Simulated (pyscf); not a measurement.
## Four-centre exchange: silanone (O=SiH₂) + hydrogen (H₂) -> silanone (O=SiH₂) + hydrogen (H₂)

Gas phase, singlet surface, charge 0. Bonds broken: Si2–H5, H3–H6. Bonds formed: Si2–H3, H5–H6. Optimised with ωB97X-D3(BJ)/def2-SVP in PySCF.

Transition state (Å):

```xyz
6

O     -0.5716    -0.2062     1.7966
Si    -1.1856     0.0514     0.4165
H     -1.1552    -1.1384    -0.7275
H     -2.4662     0.6512    -0.0098
H     -0.2652     0.7279    -0.7748
H     -0.5331    -0.2966    -1.0257
```

One imaginary mode, 1591i cm⁻¹; descent along it reached the two sides named.

| bond | change | reactant side (Å) | saddle | product side |
|---|---|---|---|---|
| Si2–H5 | breaks | 1.488 | 1.650 | 2.7 |
| H3–H6 | breaks | 0.761 | 1.088 | 2.9 |
| Si2–H3 | forms | 2.7 | 1.651 | 1.487 |
| H5–H6 | forms | 2.9 | 1.088 | 0.761 |

Electronic energies relative to the separated reactants (kcal/mol):

| level | barrier | reaction energy | reverse barrier |
|---|---|---|---|
| ωB97X-D3(BJ)/def2-TZVP | 33.8 | 0.0 | 33.8 |
| PBE/def2-TZVP | 27.3 | 0.0 | 27.3 |
| r²SCAN/def2-TZVP | 28.2 | 0.0 | 28.2 |
| B3LYP-D3(BJ)/def2-TZVP | 33.8 | 0.0 | 33.8 |
| PBE0-D3(BJ)/def2-TZVP | 28.5 | 0.0 | 28.5 |
| M06-2X/def2-TZVP | 35.5 | 0.0 | 35.5 |
| ωB97M-D3(BJ)/def2-TZVP | 33.8 | 0.0 | 33.8 |
| HF/def2-TZVP | 46.5 | 0.0 | 46.5 |

With ωB97M-D3(BJ)/def2-TZVP energies and thermal terms (ideal gas, 1 atm, RRHO with modes under 100 cm⁻¹ raised to 100, one conformer, R ln 2 for chiral ones without a mode under 150 cm⁻¹), in kcal/mol:

| T (K) | ΔH‡ | ΔG‡ | ΔH | ΔG |
|---|---|---|---|---|
| 298 | 35.2 | 43.5 | 0.0 | 0.0 |
| 600 | 34.0 | 52.4 | 0.0 | 0.0 |
| 900 | 33.7 | 61.7 | 0.0 | 0.0 |
| 1200 | 33.7 | 71.1 | 0.0 | 0.0 |

At the saddle there is also a short H–Si contact that neither side keeps. The same reactants have a lower exit, to HO–SiH₃ (barrier +19.2 kcal/mol at ωB97M-D3(BJ)/def2-TZVP, against +33.8 kcal/mol here). This is the saddle that the search found; another between the same sides may lie lower.
